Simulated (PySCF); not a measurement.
Consider 2-pentyne, `CC#CCC` (C5H8). Coordinates in Å; atoms count from 1 in this order:
```
C     2.7073    0.4113    0.3732
C     1.3370   -0.0135    0.1325
C     0.1968   -0.3733   -0.0702
C    -1.1857   -0.7803   -0.3018
C    -2.2082    0.2769    0.1109
H     2.7739    1.0610    1.2601
H     3.1084    0.9750   -0.4839
H     3.3691   -0.4527    0.5431
H    -1.3792   -1.7197    0.2448
H    -1.3137   -1.0266   -1.3702
H    -2.1204    0.5123    1.1818
H    -2.0561    1.2108   -0.4502
H    -3.2325   -0.0764   -0.0808
```

Computed at ωB97X-D3(BJ)/ma-def2-TZVP // PBE0-D3(BJ)/def2-SVP with PySCF (density fitting, grid level 2). ωB97X-D3(BJ) is ωB97X-V with D3(BJ) in place of VV10. Zero-point and thermal terms (298.15 K, 1 bar) come from unscaled PBE0-D3(BJ)/def2-SVP harmonic frequencies, with soft modes damped to free rotors in the entropy.

Question: What are the vertical and the adiabatic ionisation energy for forming the radical cation?

Answer: 9.40 eV vertical and 9.17 eV adiabatic, the latter with zero-point energy.

Question: Where does the unpaired spin of the relaxed radical cation sit?

Answer: C2 (alkyne carbon) 0.43, C3 (alkyne carbon) 0.38 (intrinsic atomic orbital populations).

Question: What oxidation potential follows in acetonitrile (IEF-PCM), given that Fc+/Fc comes at 4.54 V absolute with this functional and basis?

Answer: In the gas phase ΔG of oxidation is 9.136 eV, and solvation is -12.5 kJ/mol for the parent and -228.1 kJ/mol for the product, so the absolute potential is 6.90 V, or 2.36 V against Fc+/Fc. Fc+/Fc in acetonitrile, 4.54 V, is ωB97X-D3(BJ)/ma-def2-TZVP on PBE0-D3(BJ)/def2-SVP structures with GFN2-xTB thermal terms. Benchmark calculations put it near 5.0 V in acetonitrile and DMSO, so it is about 0.5 V low, and the value against it can read up to that much too high. The solvent is electrostatics only, on gas-phase structures; the absolute scale refers to an electron at rest in vacuum.

Question: How far is −ε(HOMO) from the vertical value by ΔSCF?

Answer: −ε(HOMO) = 9.49 eV, which is 0.08 eV above the ΔSCF value.

Differences come from unrounded values, so a last digit can differ from that of the printed terms.

Time and hardware: the PySCF run behind this (13 atoms in its input) took 11 min of wall time on one thread of Arm Neoverse V1, with a peak memory of 0.82 GiB. The host was shared with other jobs, which can slow a run.
